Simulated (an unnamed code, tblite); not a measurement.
Isomers of C6H11 (doublet), found by a short tight-binding search and relaxed with PBE0-D4/def2-SVP in the unnamed code.

The xTB rows come from tblite. Correlated methods freeze 6 core orbitals.

Other spin states weren't relaxed.

A:

```tsv
atom	x (Å)	y (Å)	z (Å)
C1	0.5650	1.2391	0.1652
C2	0.1915	0.7367	-1.2255
C3	-0.1780	-0.9478	1.1890
C4	-0.7079	-1.3392	-0.1466
C5	0.9493	0.0834	1.0832
C6	-0.9511	-0.2812	-1.1662
H7	0.1546	-1.8342	1.7531
H8	-0.0849	1.5780	-1.8816
H9	1.3906	1.9664	0.1000
H10	-1.8885	0.2652	-0.9161
H11	1.8512	-0.4095	0.6788
H12	-1.1644	-2.3246	-0.2757
H13	-0.9981	-0.5025	1.7964
H14	1.2172	0.4554	2.0854
H15	-0.2936	1.7834	0.6011
H16	1.0762	0.2587	-1.6823
H17	-1.1292	-0.7273	-2.1581
```

B:

Cartesian coordinates in Å:
```
C -0.044 -0.772 1.141
C -1.282 -0.243 0.425
C 1.199 0.864 -0.272
C 0.461 0.233 -1.400
C -1.028 -0.008 -1.074
C 1.072 0.272 1.091
H 1.937 1.650 -0.455
H -0.276 -1.033 2.186
H -2.136 -0.925 0.564
H 0.562 0.826 -2.322
H -1.385 -0.872 -1.659
H 0.861 1.071 1.830
H -1.571 0.708 0.906
H 0.929 -0.747 -1.634
H 0.292 -1.708 0.659
H -1.623 0.855 -1.412
H 2.032 -0.172 1.424
```

C:

```xyz
17

C    -0.794   -1.045   -0.433
C     0.481   -0.957   -1.204
C     0.884    0.012    0.929
C    -1.128    1.387    0.208
C    -0.632    0.021    0.669
C     1.519   -0.189   -0.456
H     1.233    0.923    1.441
H     2.494   -0.707   -0.407
H     0.641   -1.415   -2.183
H    -0.918   -2.053    0.019
H    -1.184   -0.265    1.580
H    -0.946    2.158    0.974
H     1.734    0.784   -0.945
H     1.141   -0.842    1.577
H    -1.695   -0.886   -1.051
H    -2.209    1.369   -0.001
H    -0.620    1.706   -0.717
```

D:

```xyz
17

C     0.926    0.563   -0.440
C     1.546    0.260    0.930
C    -0.637   -0.859    0.709
C     0.610   -0.744    1.517
C    -1.381    0.210   -1.514
C    -0.579    0.356   -0.235
H    -1.025   -0.652   -2.103
H     2.590   -0.096    0.867
H     0.817   -1.319    2.423
H    -1.559   -0.887    1.316
H    -1.295    1.107   -2.148
H     1.171    1.566   -0.822
H     1.587    1.180    1.551
H    -0.647   -1.797    0.111
H    -0.963    1.228    0.326
H    -2.451    0.052   -1.305
H     1.291   -0.168   -1.184
```

E:

```xyz
17

C    -0.9311   -0.4534   -0.8764
C     0.5942   -0.0993   -0.9368
C     0.5593    0.2010    0.5739
C     1.3476    1.3750    1.1096
C    -1.2273   -1.8992   -0.7849
C    -0.9752    0.3075    0.4730
H    -1.2943    1.3528    0.3328
H     0.7620    0.8168   -1.5264
H    -1.4731   -2.4775   -1.6792
H     1.1350    1.5487    2.1768
H     0.8280   -0.7114    1.1335
H    -1.5198   -0.0020   -1.6916
H     1.0968    2.2999    0.5642
H    -1.5802   -0.1357    1.2795
H     1.2806   -0.8813   -1.2958
H    -1.0351   -2.4532    0.1392
H     2.4325    1.2112    1.0087
```

Task: Estimate which lies lowest at each level, and how far above it the others are (kJ/mol).

Result: 
```tsv
level	A	B	C	D	E
GFN1-xTB	0.0	8.1	0.6	1.4	82.8
GFN2-xTB	0.0	12.2	3.4	2.3	87.3
HF/def2-SVP	0.0	20.7	16.9	11.8	108.2
HF/def2-TZVP	0.0	20.8	15.7	10.3	105.2
PBE-D4/def2-SVP	0.0	17.6	14.9	12.2	108.2
PBE-D4/def2-TZVP	0.0	16.8	10.6	8.0	103.1
revPBE-D4/def2-TZVP	0.0	16.4	9.9	8.6	102.3
r2SCAN-D4/def2-TZVP	0.0	17.9	10.8	8.0	107.9
B97M-V/def2-TZVP	0.0	18.6	10.0	7.3	103.8
PBE0-D4/def2-SVP	0.0	18.1	14.9	12.2	111.5
PBE0-D4/def2-TZVP	0.0	17.5	11.6	8.7	107.6
PBE-QIDH/def2-TZVP	0.0	18.4	10.8	7.9	107.9
MP2/def2-SVP	0.0	20.0	11.9	9.9	106.2
MP2/def2-TZVP	0.0	18.9	7.9	6.3	101.2
CCSD/def2-SVP	0.0	19.4	13.7	11.0	107.2
CCSD(T)/def2-SVP	0.0	19.4	12.9	10.6	106.2
```
Point groups (tolerance 0.1 Å): A Cs, B not assigned, C not assigned, D not assigned, E not assigned. A and B have the same bonds, so they are conformers or stereoisomers. C and D have the same bonds, so they are conformers or stereoisomers. Lower isomers may exist.

Time and hardware: timed runs behind this (inputs of 17 atoms), on Arm Neoverse V1. For example: PBE0-D4/def2-SVP single point in the unnamed code (5 runs), 4.4 to 7.5 s each on 4 threads; PBE-D4/def2-TZVP single point in the unnamed code (5 runs), 7 to 8.5 s each on 4 threads; r2SCAN-D4/def2-TZVP single point in the unnamed code (5 runs), 11 to 13 s each on 4 threads; PBE0-D4/def2-TZVP single point in the unnamed code (5 runs), 11 to 15 s each on 4 threads; CCSD(T)/def2-SVP single point in the unnamed code (5 runs), 1.7 to 1.8 min each on 4 threads. The hosts were shared with other jobs. The unnamed code was a development build.
